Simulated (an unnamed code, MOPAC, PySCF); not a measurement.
Noncovalent pair: C2H4 (SMILES C=C) (first 6 atoms) with C2H4 (SMILES C=C); geometry from B3LYP-D3(BJ)/def2-TZVP, rigid monomers moved along the line of their centres of mass till H5···H12 is 2.90 Å.
(charge 0, multiplicity 1):
```xyz
12

C      0.723     0.105     0.543
C     -0.561    -0.218     0.499
H      1.312     0.218    -0.359
H      1.238     0.271     1.482
H     -1.154    -0.332     1.399
H     -1.074    -0.383    -0.441
C     -0.258     0.710     4.642
C      0.065    -0.574     4.694
H     -0.358     1.236     3.700
H     -0.436     1.288     5.540
H      0.164    -1.098     5.637
H      0.243    -1.155     3.797
```

Monomers are frozen at their geometry in the pair; levels with a basis set take the counterpoise correction. Rows marked so take none.

Correlated levels freeze the cores. Rows in 6-311+G**, 6-31G*, STO-3G carry no dispersion term and start afresh at each structure (6-31G* with six Cartesian d functions). MP2/6-31G* freezes PySCF's default core. The state that AM1 reach isn't checked.

Programs: the unnamed code with Gaussian orbitals; MOPAC for AM1 (differences of heats of formation); PySCF for 6-311+G** rows, 6-31G* rows, STO-3G rows, the dispersion terms.

Other levels give for the interaction energy: PBE/def2-TZVPPD -22.1; B3LYP/def2-TZVPPD 3.9; B3LYP-D3(BJ)/def2-TZVPPD -51.7; wB97M-V/def2-TZVPPD -42.0; CCSD(T)/aug-cc-pVDZ -42.4 meV.

Common cheap choices:

```csv
level,interaction energy (meV)
AM1,-0.5
HF/STO-3G (no counterpoise),3.3
HF/6-31G*,2.6
HF/6-31G* (no counterpoise),-15.7
B3LYP/6-31G*,3.8
B3LYP/6-311+G** (no counterpoise),2.4
MP2/6-31G*,-17.3
MP2/6-31G* (no counterpoise),-43.9
```
